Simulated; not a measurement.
Input file:

```yaml
crystal:
  periodic: [false, false, false]
  atoms:
    - {symbol: C, position_ang: [0.000000, 0.000000, 0.180833]}
    - {symbol: Be, position_ang: [0.000000, 0.000000, -1.443367]}
    - {symbol: H, position_ang: [0.000000, 0.000000, 1.262533]}
basis:
  gaussian: {orbitals: 6-31G}
magnetization: {spin_polarized: false, initial_magnetization: 1}
correlation: {method: bccd_t, electrons: outside_noble_gas}
scf: {lower_state_search: off}
```

```sh
$ dft run in.yaml --threads 1 --pin off --events-out ev --progress --plain --max-ram 2393MiB
```

Output:

```
these checks for a lower state are left out or cut short: stability, starts, cluster_reference, orbital_swaps, neighbouring_geometries, increment
284 factors; integrals over basis functions are off by at most 2.3e-4 eV
mean field evaluation 1: about -1435.4537 eV, gradient 2.1e1 eV
mean field evaluation 2: about -1435.4543 eV, gradient 2.1e1 eV
mean field evaluation 4: about -1437.9216 eV, gradient 1.2e1 eV
mean field evaluation 8: about -1438.6908 eV, gradient 2.6e-1 eV
mean field -1438.69125320 eV, -52.8709283753 hartree, gradient 3.1e-6 eV, S^2 0.750000; 0 other end points of the search recorded, 0 dependent functions left out
2 core orbitals not correlated: weight in the atoms' cores, before any rotation towards them, 1.000 or more for the frozen orbitals, at most 0.000 for the correlated occupied ones
reference -1438.69125320 eV, -52.8709283753 hartree; 4, 3 occupied and 14, 15 virtual orbitals, 284 factors
second order -1.91088592 eV of doubles, -0.00689594 eV of singles
cycle   1  -2.27183765 eV  change   -3.5e-1 eV  update   6.1e-2
cycle   2  -2.45364711 eV  change   -1.8e-1 eV  update   3.1e-2
cycle   3  -2.48105292 eV  change   -2.7e-2 eV  update   1.5e-2
cycle   4  -2.47884475 eV  change    2.2e-3 eV  update   1.1e-2
cycle   5  -2.48674843 eV  change   -7.9e-3 eV  update   9.2e-3
cycle   6  -2.50243521 eV  change   -1.6e-2 eV  update   7.7e-3
cycle   7  -2.51957458 eV  change   -1.7e-2 eV  update   4.7e-3
cycle   8  -2.52407286 eV  change   -4.5e-3 eV  update   2.1e-3
cycle   9  -2.52402025 eV  change    5.3e-5 eV  update   8.8e-4
cycle  10  -2.52440589 eV  change   -3.9e-4 eV  update   4.1e-4
cycle  11  -2.52427475 eV  change    1.3e-4 eV  update   2.0e-4
cycle  12  -2.52433794 eV  change   -6.3e-5 eV  update   8.7e-5
cycle  13  -2.52429249 eV  change    4.5e-5 eV  update   2.7e-5
cycle  14  -2.52429772 eV  change   -5.2e-6 eV  update   9.0e-6
cycle  15  -2.52430033 eV  change   -2.6e-6 eV  update   3.5e-6
perturbative correction -0.11407245 eV, -0.0041920854 hartree
Total energy: -1441.32962599 eV, -52.9678867868 hartree
Checks for a lower state left out: stability, starts, cluster_reference, orbital_swaps, neighbouring_geometries, increment
```

Ran on 1 thread of AMD EPYC 7B13, shared host: 0.48 s wall, 0.09 GiB peak host memory.
